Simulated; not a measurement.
Two structures of C₂H₂F₄, closed shell, reached by relaxing down either side of one saddle point (PBE0-D4/def2-TZVP). Energies are electronic, without zero-point energy. Computed with an electronic-structure code (basis: def2-TZVPP and def2-QZVPP); correlated methods freeze the cores. Extrapolation: Hartree–Fock as exp(−7.88 √X), correlation as X^−2.97. First:

F1  (-1.532, -0.802, -0.251)
C2  (-0.190, -0.715, -0.179)
H3  (0.248, -1.026, -1.133)
F4  (0.238, -1.535, 0.801)
C5  (0.190, 0.715, 0.179)
F6  (1.533, 0.802, 0.251)
F7  (-0.238, 1.535, -0.801)
H8  (-0.248, 1.026, 1.133)
(Å)

Second:

F1  (-2.281, 0.088, 0.938)
C2  (0.425, -0.649, -0.437)
H3  (-0.182, -0.924, -1.288)
F4  (0.918, -1.648, 0.290)
C5  (0.734, 0.609, -0.152)
F6  (1.498, 0.983, 0.835)
F7  (0.298, 1.622, -0.853)
H8  (-1.409, -0.080, 0.668)
(Å)

Which bonds change from the first to the second?

C₂H₂F₄ (FC(F)C(F)F) → C₂HF₃ (FC=C(F)F) + HF; bonds formed: F1–H8; bonds broken: F1–C2, C5–H8.

Give the saddle point's structure and its height above each. (An estimate is asked for; the value comes from the calculation.)

The calculation gives: 86.49 kcal/mol above the first and 57.81 kcal/mol above the second (CCSD(T) at an estimated basis limit (MP2 extrapolated from triple and quadruple zeta, plus CCSD(T) − MP2 in triple zeta)).
| atom | x (Å) | y (Å) | z (Å) |
| --- | --- | --- | --- |
| F1 | -1.6226 | -0.4815 | 0.5616 |
| C2 | 0.1180 | -0.6543 | -0.3121 |
| H3 | -0.3877 | -0.9440 | -1.2253 |
| F4 | 0.6230 | -1.6034 | 0.3956 |
| C5 | 0.3737 | 0.6977 | 0.0492 |
| F6 | 1.3856 | 0.9286 | 0.8874 |
| F7 | 0.3641 | 1.5871 | -0.9534 |
| H8 | -0.8541 | 0.4698 | 0.5971 |

The T1 diagnostic stays at or below 0.020.

For scale, one of the runs: CCSD(T)/def2-TZVPP, 214 basis functions, launched by `dft run in.yaml --threads 4 --pin off --events-out ev --progress --plain --max-ram 9574MiB`. Hardware: 4 CPU threads of an Arm Neoverse V1, shared host. Wall time 2.8 min; peak host memory 3.7 GiB.
